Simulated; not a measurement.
A set of related cells and their volume per atom.

Cell A: TaN (rock salt, Fm-3m), 2 atoms in the cell; metallic (partly filled levels) with PBE, k-point mesh 14×14×14 on the run's own vectors.
```
TaN
1.0
    0.00000     2.20860     2.20860
    2.20860     0.00000     2.20860
    2.20860     2.20860     0.00000
Ta N
1 1
Direct
  0.00000   0.00000   0.00000
  0.50000   0.50000   0.50000
```

Cell B: TaN (P-6m2), 2 atoms in the cell; this is a cell whose start was taken from, or built on, an entry of a structure database, and that this text hasn't matched to a measured one; metallic (partly filled levels) with PBE, k-point mesh 12×18×18 on the run's own vectors.
```xyz
2
Lattice="0.0000 0.0000 2.8978 2.9500 0.0000 0.0000 -1.4750 2.5548 0.0000" Properties=species:S:1:pos:R:3 pbc="T T T"
Ta     0.0000     0.0000     1.4489
N      1.4750     0.8516     0.0000
```

Cell C: TaN (P-62m), 6 atoms in the cell; metallic (partly filled levels) with PBE, k-point mesh 12×12×12 on the run's own vectors.
```
TaN
1.0
    0.00000     0.00000     2.92261
    5.22561     0.00000     0.00000
   -2.61281     4.52552     0.00000
Ta N
3 3
Cartesian
  0.00000   0.00000   0.00000
  0.00000   3.01701   1.46131
  2.61281   1.50851   1.46131
  2.05126   0.00000   0.00000
  1.58718   2.74907   0.00000
  4.19998   1.77645   0.00000
```

Plane-wave PAW calculations with the program, its default PAW set. Each column's cells are at rest at that level. Cells are local rest points, mostly with their start's symmetry. The meshes named are those of the closing points.

Values (Å³):

```json
[
 {"cell": "A", "PBE": "10.77", "r2SCAN (own geometry)": "10.62"},
 {"cell": "B", "PBE": "10.92", "r2SCAN (own geometry)": "10.77"},
 {"cell": "C", "PBE": "11.52", "r2SCAN (own geometry)": "11.36"}
]
```

With PBE the value is lowest for A and highest for C. With r2SCAN (own geometry) the value is lowest for A and highest for C.
